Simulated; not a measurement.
**BSiH₂ (quartet): inputs that go wrong at scale of all distances = 1.780**

2 inputs are run for BSiH₂ (quartet) as typed; the log has to tell whether the result can be used and what must change.

Program: an electronic-structure code, Gaussian basis. Level of theory: the settings change from run to run. These are calculated values, not measurements.

16 further runs of the same task are left out: 12 that didn't finish, 4 set aside as unsound or not needed.

**1. The geometry**

The geometry derives from a PBE0/def2-TZVP stationary point (not a proven minimum). All distances are scaled together.

4 atoms, charge 0, spin multiplicity 4.

Atoms are counted from 1 here; the program's logs count them from 0.

No contacts short enough for the rule that draws bonds.

**2. Try 1**

in.yaml reads:

```yaml
crystal:
  periodic: [false, false, false]
  atoms:
    - {symbol: Si, position_ang: [0.000000, 0.000000, 0.804186]}
    - {symbol: B, position_ang: [0.000000, 0.000000, -2.525416]}
    - {symbol: H, position_ang: [0.000000, 2.158592, 2.339577]}
    - {symbol: H, position_ang: [0.000000, -2.158592, 2.339577]}
basis:
  gaussian: {orbitals: "6-31G*"}
magnetization: {spin_polarized: false, initial_magnetization: 4}
correlation: {method: fic_mrcisd_q_relaxed, electrons: outside_noble_gas, active_space: {window: {electrons: 7, orbitals: 5}}}
```

On the command line:

```bash
$ dft run in.yaml --threads 1 --pin off --events-out ev --progress --plain --max-ram 2393MiB
```

Output:

```text
Error: a molecule whose nuclei and cores have a total charge of 21 cannot have a net charge of 0 together with 4 unpaired electrons
```

Run time: 0.03 s. Hardware: 1 thread of Arm Neoverse V2, shared host.

What is wrong: The run was refused. The number of unpaired electrons doesn't fit the electron count. To mend it, make charge and initial_magnetization agree.

**3. Try 2**

in.yaml reads:

```yaml
crystal:
  periodic: [false, false, false]
  atoms:
    - {symbol: Si, position_ang: [0.000000, 0.000000, 0.804186]}
    - {symbol: B, position_ang: [0.000000, 0.000000, -2.525416]}
    - {symbol: H, position_ang: [0.000000, 2.158592, 2.339577]}
    - {symbol: H, position_ang: [0.000000, -2.158592, 2.339577]}
basis:
  gaussian: {orbitals: STO-3G}
magnetization: {spin_polarized: false, initial_magnetization: 3}
correlation: {method: fic_mrcisd_q, electrons: outside_noble_gas, active_space: {window: {electrons: 5, orbitals: 5}, states: [{multiplicity: 4, weights: [1, 1]}], root: 5}}
```

The command is unchanged.

Output:

```text
Error: the active space averages no state 5, counted from zero
```

Wall time 0.03 s (1 thread of Arm Neoverse V2, shared host).

**Diagnosis.** The run was refused. The root asked for lies beyond the states averaged. To mend it, average more states or name a lower root.

**4. Summary**

| try | level | ended | cause | time |
| --- | --- | --- | --- | --- |
| 1 | MRCISD+Q(relaxed)(7,5)/6-31G* | refused | the number of unpaired electrons doesn't fit the electron count | 0.03 s |
| 2 | MRCISD+Q(5,5)/STO-3G | refused | the root asked for lies beyond the states averaged | 0.03 s |

2 refused.
